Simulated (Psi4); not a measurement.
# A workflow on C2H3F (SMILES C[C]F), part 2 of 2

Psi4 1.11. The steps go on from the part before.

### Step 3. Vibrational wavenumbers at UMP2/pcseg-1 (density fitting, density fitting for correlation) (run 2)

File job.in:

```
memory 1.6 GB

molecule {
  0 3
  C     -0.330809     0.232438    -0.206270
  C      0.269167    -0.923444     0.495288
  F      1.548941    -0.915195     0.895294
  H     -1.375116     0.010500    -0.430532
  H      0.191454     0.436083    -1.148506
  H     -0.292995     1.133405     0.417288
  units angstrom
  symmetry c1
}

set basis pcseg-1
set reference uhf
set t 600.0
set freeze_core true
set rotational_symmetry_number 1

freq("mp2")
```

Launch:

```sh
$ psi4 -n 1 job.in job.out
```

job.out, cut to the lines that bear on the results:

```text
[...]
  Running in c1 symmetry.
[...]
  Nuclear repulsion =   64.702146129905216
[...]
  Multiplicity = 3
[...]
  Nalpha       = 13
  Nbeta        = 11
[...]
    Number of basis functions: 57
[...]
   @DF-UHF iter   1:  -176.67589295283364   -7.21524e-01   6.04814e-03 ADIIS/DIIS
[...]
	Warning: cc_lambda option is changed to TRUE
	For this residual convergence, default PCG convergence is:     1.00e-07
[...]
	DF-SCS-MP2 Total Energy (a.u.)     :  -177.16107487744631
	DF-SOS-MP2 Total Energy (a.u.)     :  -177.15569563133167
[...]
	Warning: cc_lambda option is changed to TRUE
	For this residual convergence, default PCG convergence is:     1.00e-07
[...]
   @DF-UHF iter  19:  -176.76018367187413    2.84217e-14   7.15649e-11 DIIS
[...]
   @S^2 Observed:                2.010463780E+00
[...]
  @DF-UHF Final Energy:  -176.76018367187413
   => Energetics <=
    Nuclear Repulsion Energy =             64.7115885286479511
    One-Electron Energy =                -371.0448479434090814
    Two-Electron Energy =                 129.5730757428869993
    Total Energy =                       -176.7601836718741311
  UHF NO Occupations:
  HONO-2 :   11  A 1.9975031
  HONO-1 :   12  A 1.0000000
[...]
	DF-SCS-MP2 Total Energy (a.u.)     :  -177.16106837467089
	DF-SOS-MP2 Total Energy (a.u.)     :  -177.15568724676368
	DF-SCS(N)-MP2 Total Energy (a.u.)  :  -176.94923132533319
[...]
	DF-MP2 Total Energy (a.u.)         :  -177.17183063048532
[...]
  ==> Harmonic Vibrational Analysis <==
[...]
  Freq [cm^-1]                 177.5225            402.0323            916.3313
[...]
  IR activ [km/mol]             0.0109              5.6612             34.3413
[...]
  Freq [cm^-1]                1055.6276           1144.7503           1312.3800
[...]
  IR activ [km/mol]             3.9539              9.6861             157.4984
[...]
  Freq [cm^-1]                1429.0252           1495.9792           1515.9288
[...]
  IR activ [km/mol]            20.8495              8.6020              2.6772
[...]
  Freq [cm^-1]                3090.4787           3181.9638           3246.0276
[...]
  IR activ [km/mol]            18.5686             18.3512              9.3545
[...]
  Total E_0, Enthalpy at 0 [K]                                                         -177.12862098 [Eh]
[...]
  Total H, Enthalpy at  600.00 [K]                                                     -177.11618156 [Eh]
[...]
  Total G, Gibbs energy at  600.00 [K]                                                 -177.18856756 [Eh]
[...]
```

Standard output:

```text
Warning: used thermodynamics relations inappropriate for low-frequency modes: ['177.5225' '402.0323']
```

Run time: 54 s. Hardware: 1 thread of Intel Xeon 6975P-C (Granite Rapids), shared host; peak memory 0.65 GiB.

### Step 4. A single-point energy at UMP2/def2-TZVPP (density fitting, density fitting for correlation) (run 3)

File calc.dat:

```
memory 1.6 GB

molecule molecule1 {
  0 3
  C     -0.330809     0.232438    -0.206270
  C      0.269167    -0.923444     0.495288
  F      1.548941    -0.915195     0.895294
  H     -1.375116     0.010500    -0.430532
  H      0.191454     0.436083    -1.148506
  H     -0.292995     1.133405     0.417288
  symmetry c1
}

set reference uhf
set num_frozen_docc 3

e = energy("mp2/def2-TZVPP")
print_variables()
```

Launch:

```sh
$ psi4 -n 1 calc.dat calc.out
```

calc.out, cut to the lines that bear on the results:

```text
[...]
  Running in c1 symmetry.
[...]
  Nuclear repulsion =   64.702146129905231
[...]
  Multiplicity = 3
[...]
  Nalpha       = 13
  Nbeta        = 11
[...]
    Number of basis functions: 135
[...]
   @DF-UHF iter   1:  -176.79630019038399   -7.52209e-01   2.71870e-03 ADIIS/DIIS
[...]
   @DF-UHF iter  14:  -176.88803949930923   -8.18545e-12   6.65395e-09 DIIS
[...]
   @S^2 Observed:                2.011727028E+00
[...]
    Orbital Energies [Eh]
    ---------------------
    Alpha Occupied:
       1A    -26.314272     2A    -11.335315     3A    -11.249242
       4A     -1.635880     5A     -1.055381     6A     -0.862976
       7A     -0.727626     8A     -0.717628     9A     -0.674922
      10A     -0.599038    11A     -0.575214    12A     -0.461612
      13A     -0.370507
    Alpha Virtual:
      14A      0.146846    15A      0.210836    16A      0.220278
      17A      0.235541    18A      0.253309    19A      0.315989
      20A      0.324629    21A      0.329197    22A      0.359674
      23A      0.399373    24A      0.494164    25A      0.522990
[...]
  @DF-UHF Final Energy:  -176.88803949930923
   => Energetics <=
    Nuclear Repulsion Energy =             64.7021461299052305
    One-Electron Energy =                -371.2852509185673284
    Two-Electron Energy =                 129.6950652893528968
    Total Energy =                       -176.8880394993092295
  UHF NO Occupations:
  HONO-2 :   11  A 1.9971182
  HONO-1 :   12  A 1.0000000
[...]
 Multipole Moments:
 ------------------------------------------------------------------------------------
     Multipole            Electronic (a.u.)      Nuclear  (a.u.)        Total (a.u.)
 ------------------------------------------------------------------------------------
 L = 1.  Multiply by 2.5417464519 to convert [e a0] to [Debye]
 Dipole X            :          3.3789395           -3.9501547           -0.5712152
 Dipole Y            :         -2.9712558            3.3227706            0.3515148
 Dipole Z            :          2.3820896           -2.7177672           -0.3356776
 Magnitude           :                                                    0.7500192
[...]
```

Run time: 2.5 s. Hardware: 1 thread of Intel Xeon 6975P-C (Granite Rapids), shared host; peak memory 0.25 GiB.

### Step 5. Summary of results

The summary covers parts 1 to 2.

| quantity | value |
| --- | --- |
| run 1, UMP2/pcseg-1: total energy at the end | -177.17183 Eh |
| run 1, UMP2/pcseg-1: HOMO energy (Hartree–Fock orbitals) (highest over α and β) | -10.09 eV |
| run 1, UMP2/pcseg-1: LUMO energy (Hartree–Fock orbitals) (lowest over α and β) | 2.69 eV |
| run 1, UMP2/pcseg-1: correlation energy (3 core orbitals frozen) | -411.7 mEh |
| run 1, UMP2/pcseg-1: ⟨S²⟩ of the reference determinant | 2.010 |
| run 2, UMP2/pcseg-1: correlation energy | -411.7 mEh |
| run 2, UMP2/pcseg-1: lowest harmonic wavenumber | 178 cm⁻¹ |
| run 2, UMP2/pcseg-1: highest harmonic wavenumber | 3246 cm⁻¹ |
| run 2, UMP2/pcseg-1: zero-point energy | 113.5 kJ/mol |
| run 2, UMP2/pcseg-1: ideal-gas entropy at 600 K (symmetry number 1 as used) | 75.7 cal/(mol K) |
| run 3, UMP2/def2-TZVPP: total energy | -177.41623 Eh |
| run 3, UMP2/def2-TZVPP: HOMO energy (Hartree–Fock orbitals) (highest over α and β) | -10.08 eV |
| run 3, UMP2/def2-TZVPP: LUMO energy (Hartree–Fock orbitals) (lowest over α and β) | 2.42 eV |
| run 3, UMP2/def2-TZVPP: correlation energy (3 core orbitals frozen) | -528.2 mEh |
| run 3, UMP2/def2-TZVPP: ⟨S²⟩ of the reference determinant | 2.012 |

**Reading.** The optimisation (run 1, UMP2/pcseg-1) took 5 steps and changed the energy by -0.017 eV. All 12 modes (run 2, UMP2/pcseg-1) are real, so the shape is a minimum at this level.
